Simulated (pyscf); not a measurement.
PySCF, gas phase, ωB97X-D3(BJ)/def2-SVP geometries.

SMILES: FC(F)(O)[SiH3]
```xyz
9

O     -0.7800     1.2392    -1.9937
C      0.0475     0.4445    -1.2699
F      0.7076    -0.4252    -2.1002
F      1.0397     1.1983    -0.6963
Si    -0.9246    -0.5207     0.0804
H     -0.2514     1.7069    -2.6599
H     -1.5619     0.4653     0.9919
H      0.0561    -1.3614     0.8160
H     -1.9457    -1.3667    -0.5908
```

Question: What is the homolytic dissociation enthalpy (298 K, ωB97M-D3(BJ)/def2-TZVP) of the C–O bond of HO–C(F)(F)–SiH₃, to OH• + F–C•(F)–SiH₃?

Answer: C–O to OH• + F–C•(F)–SiH₃: 102.7 kcal/mol. The 7 functionals that were run give +97.8 (B3LYP-D3(BJ)) to +105.0 kcal/mol (M06-2X). HO–C(F)(F)–SiH₃ lies 26.6 kcal/mol over its isomer F–CH(F)–O–SiH₃, and others may lie lower still (electronic energy, ωB97M-D3(BJ)). Other isomers of F–C•(F)–SiH₃ were not searched in full and may lie lower. Left out: the spin-orbit lowering of OH.
